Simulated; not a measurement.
Born–Oppenheimer molecular dynamics of BClFH$_{3}$ (6 atoms, charge 0, multiplicity 1). It starts at the highest image of a converged band. Of that band: Neighbouring images differ by up to 1.5 eV, so the band resolves the path poorly. A vibrational analysis at the climbing image gives one clearly imaginary mode, 1204i cm⁻¹: a first-order saddle point.

All numbers below come from an electronic-structure code, RKS B3LYP-D4/def2-SVP.

| Item | Value |
| --- | --- |
| ensemble | NVE (velocity Verlet) |
| time step | 0.5 fs |
| steps asked | 200 |
| starting velocities drawn for | 100 K |
| seed | 6664 |

First frame:

```xyz
6
Properties=species:S:1:pos:R:3
B -0.062 -0.271 0.000
F -0.113 0.103 1.583
H 0.997 0.045 -0.459
Cl -1.568 0.175 -0.824
H -0.070 -1.552 0.353
H -0.105 -1.006 1.275
```

(1) How far do the bonds stretch over the last three quarters of this one trajectory? (Pairs bonded in most of those frames.)

## Answers

(1) 
| bond | mean (Å) | spread (Å) | shortest | longest |
| --- | --- | --- | --- | --- |
| B1–H3 | 1.202 | 0.005 | 1.19 | 1.22 |
| B1–Cl4 | 1.762 | 0.025 | 1.71 | 1.80 |
| B1–H5 | 1.203 | 0.011 | 1.18 | 1.22 |
| F2–H6 | 0.931 | 0.025 | 0.89 | 0.98 |

Mean temperature of the second half: 799 K. The conserved energy stayed within 0.14 meV per atom of its start (net change 0.11 meV per atom), so the integration is sound. The kinetic energy rose, since the run started high on the potential surface and went downhill. It ends in pieces (BClH2 + FH), so much of that is their flight and rotation, not heat. A run of 0.1 ps of so small a system gives no equilibrium averages. The orbitals stay closed-shell, which can raise the energy where a bond breaks towards radicals; this wasn't checked here.

Time of the run: 2.5 min on 1 thread of Intel(R) Xeon(R) 6975P-C (Granite Rapids) (shared host), peak memory 0.12 GiB.
